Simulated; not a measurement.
## NF3⁺, doublet in cc-pVDZ: errors against UCCSDT(Q)

Geometry: that of the NF3, singlet, kept fixed.

```xyz
4

N     0.0023   -0.0003   -0.4802
F     1.2212    0.0136    0.1237
F    -0.6232    1.0514    0.1144
F    -0.5997   -1.0648    0.1158
```

Basis cc-pVDZ. Only valence electrons are correlated (noble-gas cores frozen), which leaves 25 electrons in 52 orbitals. R marks a restricted (for open shells ROHF) determinant, U an unrestricted one. Active spaces: valence = (19e, 13o, short of the full valence) chosen from the atoms' valence shells.

Full CI isn't at hand for all of this; UCCSDT(Q) serves as the reference, and is uncertain by about the last step of the cluster series. The frozen core follows each run's orbitals, which can shift R against U totals by a few meV.

For open shells CISD is restricted-active-space CI with the open shells as a complete middle space.

* UHF ⟨S²⟩: 0.782
* T1 diagnostic (RCCSD): 0.0353
* largest doubles amplitude (RCCSD): 0.046
* T1 diagnostic (UCCSD): 0.0289

| level | E − E(UCCSDT(Q)) (kJ/mol) | share of correlation (%) | wall time |
| --- | --- | --- | --- |
| RHF | 2053.4 | 0.00 | – |
| UHF | 2033.8 | 0.95 | – |
| RMP2 | 117.7 | 94.27 | – |
| UMP2 | 117.6 | 94.27 | – |
| CISD | 332.3 | 83.82 | 39 s |
| RCCSD | 75.9 | 96.30 | – |
| UCCSD | 75.4 | 96.33 | – |
| RCCSD(T) | 13.8 | 99.33 | 6.5 s |
| UCCSD(T) | 13.7 | 99.34 | 6.5 s |
| BCCD(T) | 11.5 | 99.44 | 7 s |
| RCCSDT | 8.7 | 99.58 | – |
| UCCSDT | 8.6 | 99.58 | – |
| RCCSDT(Q) | 1.4 | 99.93 | 29 s (H100) |
| CASSCF (valence space) | 1559.4 | 24.06 | – |
| NEVPT2 (valence space) | 157.0 | 92.36 | 11 s (H100) |
| MRCISD (valence space) | 166.0 | 91.91 | – |
| MRCISD+Q (valence space) | 29.8 | 98.55 | 30 s (H100) |

The correlation energy at UCCSDT(Q), counted from RHF, is -21.282 eV. That run took 27 s on 2 threads of AMD EPYC 7R13 with a shared H100 80 GB, shared host.

Times hold each run's SCF and search for its determinant on a shared host, so for small cases they say little of a method's own cost; rows without a card ran on 1 thread of AMD EPYC 7R13.

Natural occupations of CASSCF (valence space) about the gap: 1.981 1.971 1.933 1.933 1.031 0.071 0.065 0.065; effectively unpaired electrons, Σ n²(2−n)², 1.09.
